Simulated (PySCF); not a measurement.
Compound: C₅H₈.
SMILES with atom numbers: `[CH:1]#[C:2][CH2:3][CH2:4][CH3:5]` (hydrogens: H6 on C1; H7, H8 on C3; H9, H10 on C4; H11, H12, H13 on C5)

Structure optimised with GFN2-xTB, isolated species.

Q: What internal coordinates does the optimisation give?

A: 
| bond | length (Å) |
| --- | --- |
| C1≡C2 | 1.196 |
| C2–C3 | 1.448 |
| C3–C4 | 1.533 |
| C4–C5 | 1.523 |
| C1–H6 | 1.049 |
| C3–H7, C3–H8 | 1.094 |
| C4–H9, C4–H10 | 1.092 |
| C5–H11, C5–H12, C5–H13 | 1.088 |

Bonds in one row agree within 0.01 Å and their mean is given. A selection of angles:
| angle | degrees |
| --- | --- |
| C2–C1–H6 | 179.2 |
| C1–C2–C3 | 178.9 |
| C2–C3–C4 | 111.6 |
| C2–C3–H7 | 108.9 |
| C4–C3–H7 | 109.7 |
| H7–C3–H8 | 108.1 |
| C3–C4–C5 | 111.2 |
| C3–C4–H9 | 109.2 |
| C5–C4–H9 | 109.7 |
| H9–C4–H10 | 107.7 |
| C4–C5–H11 | 110.6 |
| H11–C5–H12 | 108.3 |

Torsions: C2–C3–C4–C5 180° (antiperiplanar).

The 4 C–C bonds span 1.196 Å (C1≡C2, drawn triple) to 1.533 Å (C3–C4, drawn single), a spread of 0.337 Å. The 5 heavy atoms lie in one plane (0.000 Å rms).

Point group: Cs (tolerance 0.08 Å). Not checked by GFN2-xTB frequencies. The numbers are those of one conformer.

These are computed values.

Timing: the TDDFT CAM-B3LYP/def2-SVPD run behind this (13 atoms in its input) took 15 s of wall time on one thread (processor not recorded).
